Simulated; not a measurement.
Data sheet: CsH (DFT)

CsH:
```cif
data_H4Cs4
_chemical_formula_sum 'Cs4 H4'
_space_group_name_H-M_alt 'Fm-3m'
_space_group_IT_number 225
_space_group_name_Hall '-F 4 2 3'
_cell_length_a 6.38092
_cell_length_b 6.38092
_cell_length_c 6.38092
_cell_angle_alpha 90.000
_cell_angle_beta 90.000
_cell_angle_gamma 90.000
loop_
_atom_site_label
_atom_site_type_symbol
_atom_site_symmetry_multiplicity
_atom_site_Wyckoff_symbol
_atom_site_fract_x
_atom_site_fract_y
_atom_site_fract_z
_atom_site_occupancy
Cs1 Cs 4 a 0.00000 0.00000 0.00000 1
H1 H 4 b 0.50000 0.50000 0.50000 1
```
(The calculation used a cell of 2 atoms; values per cell refer to that cell.)

Space group Fm-3m (No. 225), rock salt; conventional cell a = 6.3809 Å, b = 6.3809 Å, c = 6.3809 Å, α = 90.00°, β = 90.00°, γ = 90.00°.

Method: r²SCAN in a plane-wave PAW code. The cell and atoms are relaxed at this level. Other levels are named where they apply.

Cell and energy:

| Item | Value |
|---|---|
| Volume per atom | 32.48 Å³ |
| Density | 3.42 g/cm³ |
| Formation energy from the elements (no fitted shifts) | -0.26 eV/atom |

Electronic structure:

| Item | Result |
|---|---|
| Band gap | 2.68 eV (direct) |
| Valence-band maximum | at L |
| Conduction-band minimum | at L (4 equivalent valleys) |
| Electron effective mass | 0.41, 0.51, 0.51 mₑ (principal values) |
| Electron effective mass with spin–orbit coupling | 0.41, 0.51, 0.51 mₑ (principal values) |
| Weight of the conduction-edge state by species (Voronoi cells) | Cs 53 %, H 47 % |
| Hole effective mass | 0.56, 0.91, 0.91 mₑ (principal values) |
| Hole effective mass with spin–orbit coupling | 0.57, 0.91, 0.91 mₑ (principal values) |
| Weight of the valence-edge state by species (Voronoi cells) | H 89 %, Cs 11 % |
| HSE06 gap on the r²SCAN cell | 3.26 eV |
| Gap with spin–orbit coupling | 2.68 eV |

Mechanics:

| Item | Result |
|---|---|
| Bulk modulus (Birch–Murnaghan fit) | 9.7 GPa |
| Pressure derivative B′ | 3.8 |
| Elastic constants (relaxed ions, GPa) | C11 = 24.5, C12 = 2.2, C44 = 4.6 |
| Mechanical stability | stable (all eigenvalues of C positive) |
| Hill bulk and shear moduli | 9.6 and 6.6 GPa |
| Young's modulus | 16.2 GPa |
| Poisson's ratio | 0.22 |
| Debye temperature from the elastic constants | 144 K |

Dielectric response:

| Property | Value |
|---|---|
| Electronic dielectric constant ε∞ (DFPT) | 2.86 |
| Static dielectric constant ε0 (ions relaxed, cell fixed) | 8.65 |
| Born charges (a third of the trace) | Cs +1.11, H -1.11 e |

Phonons:

| Item | Result |
|---|---|
| Highest zone-centre frequency (without LO–TO term) | 402 cm⁻¹ |
| Zone-centre stability | no imaginary mode at Γ |
| Dynamical stability on the path | stable (no imaginary branch) |
| Zero-point energy | 51.9 meV/atom |
| Vibrational entropy at 300 K | 36.7 J/(K·mol of atoms) |

Charges:

| Quantity | Result |
|---|---|
| Bader charges | Cs +0.77, H -0.77 e |

Measured values beside these (the calculation is for a static lattice, so differences also hold thermal and zero-point effects unless the basis says static lattice):

| quantity | measured | r²SCAN | basis and source |
|---|---|---|---|
| ΔH_f (eV/atom) | -0.28 | -0.26 | room temperature; 298 K; as given in CRC Handbook of Chemistry and Physics, Standard Thermodynamic Properties of Chemical Substances |

The workflow started from a Materials Project entry (that database holds measured and hypothetical structures alike); the Crystallography Open Database files this formula in space group No. 225, but the cells were not matched. Its standing as an ambient phase is unchecked. Symmetry was held in the r²SCAN relaxation. The references are the lowest solids computed at this level, not always the standard phases (solids in place of the gases). Spin–orbit coupling is left out wherever it is not named.

Potentials: the later of the program's two PAW sets.
